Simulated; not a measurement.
A run for the program: R-CCSD(T)/aug-cc-pVQZ on H2O (SMILES O).

Input:
```yaml
crystal:
  periodic: [false, false, false]
  atoms:
    - {symbol: O, position_ang: [0.29613357, -0.40781588, -0.45556961]}
    - {symbol: H, position_ang: [0.14804266, -0.30083152, 0.49153528]}
    - {symbol: H, position_ang: [0.36417934, 0.48595779, -0.80543527]}
basis:
  gaussian:
    orbitals: aug-cc-pVQZ
magnetization: {spin_polarized: false}
correlation: {method: ccsd_t, electrons: outside_noble_gas}
scf: {lower_state_search: off}
```

Program output:

```
WARN dft: RAYON_NUM_THREADS=2 ignored (pool sized by the plan → 2); use --threads N
Functional definition: HF
these checks for a lower state are left out or cut short: stability, starts, cluster_reference, orbital_swaps, neighbouring_geometries, increment
integrals: 0.53 GiB planned
1027 factors; integrals over basis functions are off by at most 1.1e-3 eV
mean field: 0.32 GiB planned
mean field evaluation 1: about -2067.9630 eV, gradient 3.4e1 eV
mean field evaluation 2: about -2067.9630 eV, gradient 3.4e1 eV
mean field evaluation 4: about -2069.8403 eV, gradient 1.4e0 eV
mean field evaluation 8: about -2069.8481 eV, gradient 4.6e-5 eV
mean field -2069.84813603 eV, -76.0655160057 hartree, gradient 1.7e-6 eV, S^2 0.000000; 0 other end points of the search recorded, 0 dependent functions left out
1 core orbitals not correlated
reference -2069.84813603 eV, -76.0655160057 hartree; 4, 4 occupied and 167, 167 virtual orbitals, 1027 factors
second order -7.79122410 eV of doubles, -0.00000000 eV of singles
coupled cluster: 1.05 GiB planned
cycle   1  -7.68066799 eV  change    1.1e-1 eV  update   4.7e-2
cycle   2  -7.82240798 eV  change   -1.4e-1 eV  update   1.3e-2
cycle   3  -7.85652604 eV  change   -3.4e-2 eV  update   5.9e-3
cycle   4  -7.85254443 eV  change    4.0e-3 eV  update   1.2e-3
cycle   5  -7.85240089 eV  change    1.4e-4 eV  update   4.7e-4
cycle   6  -7.85249615 eV  change   -9.5e-5 eV  update   1.2e-4
cycle   7  -7.85243979 eV  change    5.6e-5 eV  update   3.9e-5
cycle   8  -7.85242783 eV  change    1.2e-5 eV  update   1.1e-5
cycle   9  -7.85242699 eV  change    8.4e-7 eV  update   3.4e-6
perturbative correction -0.25651685 eV, -0.0094268204 hartree
Total energy: -2077.95707987 eV, -76.3635141955 hartree
Checks for a lower state left out: stability, starts, cluster_reference, orbital_swaps, neighbouring_geometries, increment
```

Self-consistency was reached.

Cost: very roughly 18 core-seconds.
